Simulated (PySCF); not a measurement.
Gas-phase reaction: C4H10 (isobutane) → C4H8 (1-butene) + 2 H

Method: PySCF energies (xtb for GFN2) plus ideal-gas RRHO corrections (1 bar). Table values come from the NASA 1993 polynomials. S°(298 K) at PBE0/def2-TZVP differs from the NASA 1993 table for C4H8 (1-butene) (-15 J/mol/K); whether the harmonic model or the table's entry is off was not settled. † marks an energy on the PBE0/def2-TZVP geometry and frequencies; other levels use their own. CCSD(T) freezes the core. 6-31G* has spherical d functions here. Open shells (unrestricted): H (multiplicity 2); the rest are closed-shell singlets. GFN2 has no spin-polarisation term. B3LYP is the form with VWN-RPA correlation. CCSD(T) isn't extrapolated to the basis-set limit. The harmonic model lacks anharmonicity and excited electronic states, which grow with temperature; levels with a mode under 35 cm⁻¹ are left out. Internal rotation in C4H10 (isobutane), C4H8 (1-butene) is treated as a harmonic vibration of one conformer, which makes the entropy rough.

ΔH° and ΔS° at 298 K: table 570 kJ, 242 J/K; B3LYP/6-31G* 575 kJ, 230 J/K; B3LYP/def2-TZVP† 560 kJ, 229 J/K; CCSD(T)/def2-SVP† 556 kJ, 229 J/K; GFN2-xTB 672 kJ, 230 J/K; HF/6-31G* 466 kJ, 231 J/K.

**Question.** With the heat capacities included, give log10 K at 500, 600, 1400, 1800, 2000 K for each.

**Answer.** 
```csv
T (K),table,B3LYP/6-31G*,B3LYP/def2-TZVP†,CCSD(T)/def2-SVP†,GFN2-xTB,HF/6-31G*
500,-46.8,-47.9,-46.4,-45.9,-58.0,-36.4
600,-36.8,-37.8,-36.5,-36.1,-46.2,-28.2
1400,-7.8,-8.5,-8.0,-7.9,-12.1,-4.4
1800,-3.0,-3.6,-3.2,-3.1,-6.4,-0.3
2000,-1.3,-1.9,-1.6,-1.5,-4.4,1.1
```
Ten kJ in ΔG° is worth 1.04 decades in K at 500 K and 0.26 at 2000 K. Holding ΔH° and ΔS° at their 298 K values would give -2.3 (table), -3.0 (B3LYP/6-31G*), -2.6 (B3LYP/def2-TZVP†) at 2000 K.
